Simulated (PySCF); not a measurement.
# C3H3 (SMILES [CH]=C=C): UCCSD(T)/def2-SVPD

Aim: the vertical ionisation energy of C3H3 at UCCSD(T)/def2-SVPD, from 2 runs. Input form: a Python script.

The results are computed with PySCF 2.14.0.

5 further runs of the same task are left out: 5 set aside as unsound or not needed.

## Step 1: Starting point

C3H3: 6 atoms, total charge 0, spin state doublet. As SMILES, `[CH]=C=C`. The coordinates come from a GFN2-xTB relaxation.

Bond lengths: C1–C2 1.219 Å, C2–C3 1.352 Å, C1–H4 1.049 Å, C3–H5 1.075 Å, C3–H6 1.075 Å. Angles: C1–C2–C3 180.0°, C2–C1–H4 179.8°, C2–C3–H5 120.7°, C2–C3–H6 120.7°, H5–C3–H6 118.7°.

## Step 2: A single-point energy at UCCSD(T)/def2-SVPD

File mol.xyz:

```xyz
6

C     -1.292660    -0.369350    -0.657880
C     -0.239960    -0.068180    -0.121770
C      0.927500     0.266680     0.472090
H     -2.197040    -0.631850    -1.119050
H      1.851370     0.231880    -0.076190
H      0.950790     0.570810     1.502800
```

File calc.py:

```python
# propargyl radical
from pyscf import gto, scf, cc

mol = gto.Mole()
mol.atom = 'mol.xyz'
mol.verbose = 3
mol.max_memory = 1860
mol.spin = 1
mol.basis = 'def2-svpd'
mol.build()

myscf = scf.UHF(mol)
myscf.conv_tol = 1e-10
myscf.kernel()
if not myscf.converged:
    myscf = myscf.newton().run(myscf.mo_coeff, myscf.mo_occ)

mycc = cc.CCSD(myscf, frozen=3)
mycc.kernel()
e_t = mycc.ccsd_t()
e_tot = mycc.e_tot + e_t
print('E = %.10f Eh' % e_tot)
```

The run is started by

```
OMP_NUM_THREADS=1 python calc.py
```

Standard output:

```text
converged SCF energy = -115.16797136004  <S^2> = 0.95747625  2S+1 = 2.1977045
E(UCCSD) = -115.5699164000436  E_corr = -0.4019450400037691
UCCSD(T) correction = -0.0168669367522229
E = -115.5867833368 Eh
```

Wall time 88 s (1 thread of Arm Neoverse V1, shared host); peak memory 2 GiB.

## Step 3: The singlet cation at the same level

File calc.py:

```python
from pyscf import gto, cc

mol = gto.M(
    atom='''
C       -1.292660      -0.369350      -0.657880
C       -0.239960      -0.068180      -0.121770
C        0.927500       0.266680       0.472090
H       -2.197040      -0.631850      -1.119050
H        1.851370       0.231880      -0.076190
H        0.950790       0.570810       1.502800
''',
    max_memory=1860,
    verbose=3,
    basis='def2-svpd',
    charge=1,
)

mf = mol.RHF()
mf.conv_tol = 1e-10
mf.kernel()
if not mf.converged:
    mf = mf.newton().run(mf.mo_coeff, mf.mo_occ)

mycc = cc.CCSD(mf, frozen=3)
mycc.kernel()
e_t = mycc.ccsd_t()
e_final = mycc.e_tot + e_t
print('E = %.10f Eh' % e_final)
```

The run is started by

```
OMP_NUM_THREADS=1 python calc.py
```

Standard output:

```text
converged SCF energy = -114.862602366623
E(CCSD) = -115.2554041714584  E_corr = -0.3928018048357369
CCSD(T) correction = -0.0194666427109312
E = -115.2748708142 Eh
```

Wall time 16 s (1 thread of Arm Neoverse V1, shared host); peak memory 0.38 GiB.

## Step 4: Summary of results

Level: UCCSD(T)/def2-SVPD, 3 core orbitals frozen.

```
                                                                quantity          value
                                              doublet C3H3: total energy  -115.58678 Eh
                      doublet C3H3: dipole moment (Hartree–Fock density)         0.16 D
doublet C3H3: HOMO energy (Hartree–Fock orbitals) (highest over α and β)       -9.71 eV
 doublet C3H3: LUMO energy (Hartree–Fock orbitals) (lowest over α and β)        2.16 eV
               doublet C3H3: correlation energy (3 core orbitals frozen)     -418.8 mEh
                                            doublet C3H3: (T) correction     -16.87 mEh
                         doublet C3H3: ⟨S²⟩ of the reference determinant          0.957
                                             doublet C3H3: T1 diagnostic          0.035
                                            singlet cation: total energy  -115.27487 Eh
                     singlet cation: HOMO energy (Hartree–Fock orbitals)      -18.33 eV
                     singlet cation: LUMO energy (Hartree–Fock orbitals)       -6.90 eV
                   singlet cation: HOMO–LUMO gap (Hartree–Fock orbitals)       11.42 eV
             singlet cation: correlation energy (3 core orbitals frozen)     -412.3 mEh
                                          singlet cation: (T) correction     -19.47 mEh
                                           singlet cation: T1 diagnostic          0.021
                      vertical ionisation energy (to the singlet cation)       8.488 eV
```

The vertical ionisation energy comes to 8.49 eV (196 kcal/mol). Mulliken charges (doublet C3H3) of the mean-field density run from -0.70 on C1 to +0.81 on C2; in a basis this large or diffuse they mean little. The triples (doublet C3H3) make up 4.0 % of the correlation energy. The T1 diagnostic (singlet cation) of 0.021 is above the customary mark for such species, so a single reference may not serve.
